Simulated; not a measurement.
Level of theory: B3LYP/cc-pVTZ // B3LYP-D3(BJ)/def2-TZVP run with an electronic-structure code.

Input:
```yaml
crystal:
  periodic: [false, false, false]
  atoms:
    - { symbol: C, position_ang: [1.750222, -0.396009, -0.491603] }
    - { symbol: C, position_ang: [0.655998, -0.111759, 0.21644] }
    - { symbol: C, position_ang: [-0.656007, 0.111717, -0.36326] }
    - { symbol: C, position_ang: [-1.750227, 0.395986, 0.344782] }
    - { symbol: H, position_ang: [2.709324, -0.555229, -0.017767] }
    - { symbol: H, position_ang: [1.716374, -0.477661, -1.571904] }
    - { symbol: H, position_ang: [0.723482, -0.036843, 1.298351] }
    - { symbol: H, position_ang: [-0.723493, 0.036796, -1.44517] }
    - { symbol: H, position_ang: [-1.716356, 0.47775, 1.425074] }
    - { symbol: H, position_ang: [-2.709319, 0.555253, -0.129058] }
basis:
  gaussian: { orbitals: cc-pVTZ }
hamiltonian:
  xc: b3lyp
```

Output:

```
Functional definition: B3LYP
1016 factors; their error is unknown
mean field evaluation 1: about -4237.9693 eV, gradient 5.9e1 eV
mean field evaluation 2: about -4235.6741 eV, gradient 6.5e1 eV
mean field evaluation 4: about -4246.4268 eV, gradient 5.8e0 eV
mean field evaluation 8: about -4246.5067 eV, gradient 5.3e-2 eV
mean field evaluation 16: about -4246.4976 eV, gradient 1.3e-5 eV
mean field -4246.49755261 eV, -156.0559066791 hartree, gradient 1.3e-5 eV, S^2 0.000000; 0 other end points of the search recorded, 0 dependent functions left out
reference -4246.49778852 eV, -156.0559153485 hartree; 15, 15 occupied and 189, 189 virtual orbitals, 1016 factors
Total energy: -4246.49778852 eV, -156.0559153485 hartree
```
